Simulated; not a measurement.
Compare A (`CC1C=CC=C1`) with its isomer B (`C1CC2=C1CC2`).

Calculated with an electronic-structure code (gas phase, PBE0-D4/def2-TZVP geometries, no zero-point term in ΔE). CCSD(T)/CBS is the MP2 limit (def2-TZVPP, def2-QZVPP) plus CCSD(T) − MP2 in def2-TZVPP, frozen cores. Functionals use def2-TZVPP. B3LYP here is the variant with VWN-RPA as its local correlation; programs differ in this.

Which is lower in electronic energy at CCSD(T)/CBS, and by how much? (Estimate.)

The calculation gave: A, by 271.1 kJ/mol.

Give E(B) − E(A) in kJ/mol with r2SCAN-D4, B2PLYP, BLYP-D4, B3LYP, MP2/def2-TZVPP, CCSD(T)/def2-SVP, CCSD(T)/def2-TZVPP. (Estimate.)

Computed: r2SCAN-D4 272.6, B2PLYP 275.2, BLYP-D4 279.3, B3LYP 274.2, MP2/def2-TZVPP 268.7, CCSD(T)/def2-SVP 273.2, CCSD(T)/def2-TZVPP 269.8. None reverses the order clearly.

Does the order hold for the free energy at 298.15 K (harmonic terms from PBE0-D4)? (Best estimate.)

The calculation gave: Yes: G(B) − G(A) = +272.5 kJ/mol.

Largest T1 diagnostic: 0.011.

From PBE to PBE0 (25 % exact exchange), in def2-TZVPP and without D4, E(B) − E(A) moves by +4.4 kJ/mol. In def2-TZVPP, CCSD(T) changes the Hartree–Fock value by −24.1 kJ/mol (the triples alone add −0.6 kJ/mol) and MP2 by −25.2 kJ/mol.

Wall times of runs on species here (14 atoms): BLYP-D4/def2-TZVPP single point (2 runs), 1.6 to 6.5 s each; CCSD(T)/def2-TZVPP single point (2 runs), 2.8 to 19 min each. They ran on 4 threads of AMD EPYC or Intel Xeon 6975P-C. The hosts were shared, so the times are rough. The program was a development build.
